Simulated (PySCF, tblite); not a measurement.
**formaldehyde and 2 × ammonia**

A gas-phase complex of formaldehyde and 2 × ammonia; neutral, singlet. The structure comes from a short search (6 tight-binding starts) and was relaxed by PBE0-D3(BJ)/def2-SVPD; another way of binding may lie lower. No frequency run checks that it is a minimum.

Parts: 1 = formaldehyde (C=O), atoms 1–4; 2 = ammonia (N), atoms 5–8; 3 = ammonia (N), atoms 9–12.

```
atom  part   x (Å)   y (Å)   z (Å)
  C1     1   0.184   0.072  -0.407
  O2     1   0.870   1.062  -0.328
  H3     1   0.503  -0.822  -0.990
  H4     1  -0.803   0.026   0.112
  N5     2   3.343   0.516  -2.119
  H6     2   3.321   1.112  -2.941
  H7     2   2.643   0.875  -1.467
  H8     2   4.255   0.641  -1.688
  N9     3   1.872  -2.240  -2.187
 H10     3   1.699  -2.608  -3.118
 H11     3   2.495  -1.430  -2.284
 H12     3   2.381  -2.957  -1.678
```

Contacts between parts, classed by geometry: H11···N5 2.129 Å (hydrogen bond, 163°); H7···O2 2.115 Å (hydrogen bond, 162°); H3···N9 2.306 Å (C–H hydrogen bond, 159°).

Interaction energies are complex less parts, with the parts frozen as they stand in it; counterpoise-corrected, in kcal/mol (PySCF).

Task: Give the interaction energy at each level run.

Result: 
```tsv
level	interaction	superposition error removed
wB97M-D3(BJ)/def2-TZVPD	-9.71	-0.41
PBE0-D3(BJ)/def2-TZVPD	-10.53	-0.35
```

Task: What holds them together? Decompose the wB97M-D3(BJ)/def2-TZVPD energy: frozen parts, their antisymmetrised product, then relaxation.

Result: electrostatic -17.6, Pauli repulsion +17.1, orbital relaxation -7.3, dispersion correction -2.4 kcal/mol, which sum to the value before the counterpoise correction; the Pauli term holds the exchange-correlation of the frozen density too. Of the attraction, 65 % is electrostatic, 27 % is orbital relaxation, 9 % is dispersion correction.

The parts were also relaxed and run alone, at the levels used for the complex: shieldings by PBE0/pcSseg-2.

Task: What does binding change?

Result: 
| property | alone | in the complex | change |
| --- | --- | --- | --- |
| N9–H11 bond (Å) | 1.016 | 1.026 | +0.011 |
| shielding of H11 (ppm) | 31.49 | 27.31 | -4.17 |
| shielding of N5 (ppm) | 262.5 | 254.8 | -7.7 |
| shielding of H7 (ppm) | 31.49 | 28.46 | -3.03 |
| shielding of O2 (ppm) | -448.9 | -422.0 | +26.9 |

The 3 runs behind this took 3.7 min in all, one thread each of Intel Xeon on a shared host, launched as `OMP_NUM_THREADS=1 python cluster_run.py task.json out`.
